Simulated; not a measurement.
Input: A basis named .json is the Basis Set Exchange file of that set.

Input:
```yaml
crystal:
  periodic: [false, false, false]
  atoms:
    - {symbol: C, position_ang: [0.69119723, -0.01856736, -0.29104200]}
    - {symbol: N, position_ang: [-0.41966590, 0.06230728, 0.28767439]}
    - {symbol: H, position_ang: [-1.20952209, -0.32474676, -0.26746878]}
basis:
  gaussian:
    orbitals: cc-pwCVTZ.json
magnetization: {spin_polarized: true, initial_magnetization: 2}
correlation: {method: ccsd_t, frozen_orbitals: {C: 0, H: 0, N: 0}}
```

Question: Which total energy does the run end on?

Answer: -93.18431 Eh (CCSD(T,full)/cc-pwCVTZ).

The determinant is spin-contaminated: <S^2> is 2.31 against 2.00 for a pure state.
